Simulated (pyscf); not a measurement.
A first-order saddle from PySCF, ωB97X-D3(BJ)/def2-SVP:

```xyz
11

P     -1.9205    -1.6757    -0.6123
Al    -1.3868     0.5021    -0.0095
H     -0.5576    -2.0493    -0.8002
H     -2.1235    -1.3325    -1.9821
H     -0.3526     0.4390     1.3141
H     -2.3705     1.7237     0.1766
Si     1.1320     0.9339     0.5365
H     -0.0019     1.0623    -0.7830
H      1.8618     1.9780    -0.2557
H      1.6185    -0.4284     0.1967
H      1.5056     1.2907     1.9447
```

Surface: singlet, charge 0. Lowest wavenumbers (cm⁻¹): 406i, 95, 98, 295, 347.

Question: What reaction is this the transition state of?

Answer: H₂Al–PH₂ (SMILES [AlH2][PH2]) + SiH₄ (SMILES [SiH4]) ⇌ H₂Al–PH₂ (SMILES [AlH2][PH2]) + SiH₄ (SMILES [SiH4]), a four-centre exchange read from left to right: Al–H, H–Si broken and Al–H, H–Si formed. At CCSD(T)/def2-TZVPP + ΔMP2(QZVPP) it lies +8.8 kcal/mol from the left side and +8.8 kcal/mol from the right (each side as separated species at their lowest minima found). On the reactant side the descent ends in a complex (not fully relaxed), 7.5 kcal/mol under the separated species and 12.1 kcal/mol under the saddle at ωB97X-D3(BJ)/def2-TZVP. On the product side the descent ends in a complex, 7.5 kcal/mol under the separated species and 12.1 kcal/mol under the saddle at ωB97X-D3(BJ)/def2-TZVP. At the saddle there is also a short Al–Si contact that neither side keeps. At ωB97X-D3(BJ)/def2-TZVP the barrier from the zero used here is 4.6 kcal/mol. One saddle was located; it need not be the lowest between these sides. The CCSD(T) − MP2 part came from the unnamed code, without density fitting, on the same reference.
